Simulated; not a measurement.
Input file:

```yaml
crystal:
  periodic: [false, false, false]
  atoms:
    - {symbol: F, position_ang: [0.000000, -0.602011, 1.524080]}
    - {symbol: S, position_ang: [0.000000, 0.574572, 0.402582]}
    - {symbol: S, position_ang: [0.000000, -0.217883, -1.305595]}
basis:
  gaussian: {orbitals: 6-31G, point_charges: [{charge: 0.50, position_ang: [3.260, -0.589, 0.871]}]}
total_charge: 1
correlation: {active_space: {window: {electrons: 10, orbitals: 5}}}
```

```sh
$ dft run in.yaml --threads 1 --pin off --events-out ev --progress --plain --max-ram 2393MiB
```

The program prints:

```
363 factors; integrals over basis functions are off by at most 1.5e-4 eV
mean field evaluation 1: about -24317.2806 eV, gradient 4.8e1 eV
mean field evaluation 2: about -24317.5392 eV, gradient 4.7e1 eV
mean field evaluation 4: about -24322.2395 eV, gradient 4.6e0 eV
mean field evaluation 8: about -24322.4711 eV, gradient 1.4e0 eV
mean field evaluation 16: about -24322.4959 eV, gradient 1.7e-6 eV
mean field -24322.49585549 eV, -893.8352363095 hartree, gradient 1.8e-6 eV, S^2 0.000000; 0 other end points of the search recorded, 0 dependent functions left out
reference -24322.49585549 eV, -893.8352363095 hartree; 20, 20 occupied and 15, 15 virtual orbitals, 363 factors
state -24322.49585549 eV, -893.8352363095 hartree
Total energy: -24322.49585549 eV, -893.8352363095 hartree
```

The active space holds one configuration alone, so it describes no static correlation.

Natural occupations: 2.0000 2.0000 2.0000 2.0000 2.0000.

Ran on 1 thread of Arm Neoverse V1, shared host: 2.2 s wall, 0.07 GiB peak host memory.
